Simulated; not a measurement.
# How the cohesive energy of rock-salt ScN moves with the method

No measured value is used here.

| level (code) | value (eV/atom) | cell (Å³/atom) |
|---|---|---|
| LDA | [?] | 10.85 |
| PBE | 6.60 | 11.48 |
| revPBE | 6.18 | 11.67 |
| RPBE | [?] | 11.74 |
| rVV10 | 6.80 | 11.62 |
| r²SCAN | 6.59 | 11.38 |
| r²SCAN-D4 | [?] | 11.27 |
| B3LYP (VWN-RPA form) | 6.05 | 11.56 |
| r²SCAN0 | 6.28 | 11.28 |
| r²SCANh | 6.46 | 11.33 |
| Hartree–Fock | 4.02 | 11.87 |

Question: Complete the blanks.

Answer: 
- LDA, value (eV/atom): 7.66
- RPBE, value (eV/atom): 6.11
- r²SCAN-D4, value (eV/atom): 6.72

Free atoms are spin-polarised, in the lowest state found; at levels without +SOC their spin–orbit coupling is left out.  B3LYP (VWN-RPA form), r²SCAN0, r²SCANh, Hartree–Fock: the free atom's electronic state is in doubt. Each level is taken at its own relaxed cell. Cutoffs and k meshes differ between the levels. The program's density-functional and Hartree–Fock values are scalar-relativistic unless marked +SOC, with PAW data made under PBE.
